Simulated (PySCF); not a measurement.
# doublet [H2O2]+ at 6 levels

We compute a comparison of 6 runs (UHF/3-21G, U-revPBE/def2-TZVPP, UB2PLYP/def2-TZVPP, UBHLYP/def2-TZVPP, UPBE0/def2-TZVPP, UTPSS/def2-TZVPP) of doublet [H2O2]+. The job is set up through a Python script.

The calculation is run with PySCF 2.14.0.

3 further runs of the same task are left out: 3 set aside as unsound or not needed.

### Step 1. Starting point

[H2O2]+ has 4 atoms, charge +1, and is taken as a doublet. As SMILES of the parent species, `OO`. The coordinates come from a PBE0-D4/def2-TZVP relaxation. That shape belongs to the parent species and isn't relaxed for this state.

Bond lengths: O1–O2 1.426 Å, O1–H3 0.965 Å, O2–H4 0.965 Å. Angles: O1–O2–H4 101.1°, O2–O1–H3 101.1°.

### Step 2. A single-point energy at UHF/3-21G (run 1)

run.py

```python
from pyscf import gto

molecule = gto.M(
    atom='''
O       -0.486800      -0.581100       0.030600
O        0.048300       0.728400       0.206900
H        0.186400      -1.117000       0.467400
H        0.252100       0.969800      -0.704900
''',
    charge=1,
    verbose=4,
    basis='3-21g',
    max_memory=1860,
    spin=1,
)

calc0 = molecule.UHF()
calc0.conv_tol = 1e-10
calc0.kernel()
if not calc0.converged:
    calc0 = calc0.newton().run(calc0.mo_coeff, calc0.mo_occ)

e_tot = calc0.e_tot
print('E(%s) = %.9f' % ('HF', e_tot))
```

Launch:

```console
OMP_NUM_THREADS=1 python run.py
```

Standard output:

```text
PySCF version 2.14.0

[... 100 lines left out ...]
converged SCF energy = -149.53499631351  <S^2> = 0.75856554  2S+1 = 2.0085473
E(HF) = -149.534996314
```

Wall time 0.54 s (1 thread of Arm Neoverse V2, shared host); peak memory 0.14 GiB.

### Step 3. The energy at U-revPBE/def2-TZVPP (run 2)

calc.py

```python
from pyscf import gto, dft

mol = gto.Mole()
mol.atom = 'O -0.486800 -0.581100 0.030600; O 0.048300 0.728400 0.206900; H 0.186400 -1.117000 0.467400; H 0.252100 0.969800 -0.704900'
mol.charge = 1
mol.basis = 'def2-tzvpp'
mol.verbose = 3
mol.spin = 1
mol.max_memory = 1860
mol.build()

ks = dft.UKS(mol)
ks.xc = 'revpbe'
ks.conv_tol = 1e-10
ks.grids.level = 5
ks.kernel()
if not ks.converged:
    ks = ks.newton().run(ks.mo_coeff, ks.mo_occ)

e_tot = ks.e_tot
print('Final energy', e_tot)
```

Launch:

```console
OMP_NUM_THREADS=1 python calc.py
```

Standard output:

```text
WARN: HOMO -0.332555741869067 >= LUMO -0.33255574186907

converged SCF energy = -151.171150821562  <S^2> = 0.7519634  2S+1 = 2.0019624
Final energy -151.1711508215624
```

Wall time 11 s (1 thread of Arm Neoverse V2, shared host); peak memory 0.46 GiB.

Runs 3 to 5 aren't shown in full; the table further down has their settings and results.

### Step 4. The energy at UTPSS/def2-TZVPP (run 6)

job.py

```python
from pyscf import gto, dft

mol = gto.M(
    atom=[
    ('O', (-0.486800, -0.581100, 0.030600)),
    ('O', (0.048300, 0.728400, 0.206900)),
    ('H', (0.186400, -1.117000, 0.467400)),
    ('H', (0.252100, 0.969800, -0.704900)),
],
    max_memory=1860,
    spin=1,
    verbose=3,
    charge=1,
    basis='def2-tzvpp',
)

mf = dft.UKS(mol)
mf.xc = 'tpss'
mf.grids.level = 5
mf.conv_tol = 1e-10
mf.kernel()
if not mf.converged:
    mf = mf.newton().run(mf.mo_coeff, mf.mo_occ)

e_final = mf.e_tot
print('E = %.10f Eh' % e_final)
```

Launch:

```console
OMP_NUM_THREADS=1 python job.py
```

Standard output:

```text
converged SCF energy = -151.226635233779  <S^2> = 0.75260192  2S+1 = 2.0026002
E = -151.2266352338 Eh
```

It took 30 s on 1 thread of Arm Neoverse V2, shared host; peak memory 0.52 GiB.

### Step 5. The series

| run | level | integration grid | frozen core orbitals | energy (Eh) | HOMO energy (eV) | LUMO energy (eV) | ⟨S²⟩ | wall time |
| --- | --- | --- | --- | --- | --- | --- | --- | --- |
| 1 | UHF/3-21G | – | – | -149.534996 | -22.31 | -9.79 | 0.759 | 0.54 s |
| 2 | U-revPBE/def2-TZVPP | 5 | – | -151.171151 | -17.30 | -16.05 | 0.752 | 11 s |
| 3 | UB2PLYP/def2-TZVPP | 5 | 2 | -151.102777 | -20.30 | -12.90 | 0.760 | 13 s |
| 4 | UBHLYP/def2-TZVPP | 5 | – | -151.107365 | -20.42 | -13.37 | 0.759 | 13 s |
| 5 | UPBE0/def2-TZVPP | 5 | – | -151.037957 | -18.97 | -14.78 | 0.754 | 13 s |
| 6 | UTPSS/def2-TZVPP | 5 | – | -151.226635 | -17.43 | -15.93 | 0.753 | 30 s |

### Step 6. Summary of results

```
                                 quantity          value
                      run 6: total energy  -151.22664 Eh
run 6: HOMO energy (highest over α and β)      -17.43 eV
 run 6: LUMO energy (lowest over α and β)      -15.93 eV
                              run 6: ⟨S²⟩          0.753
```

In words: Totals of different functionals can't be ranked against each other. All runs together took 80 s, the longest 30 s.
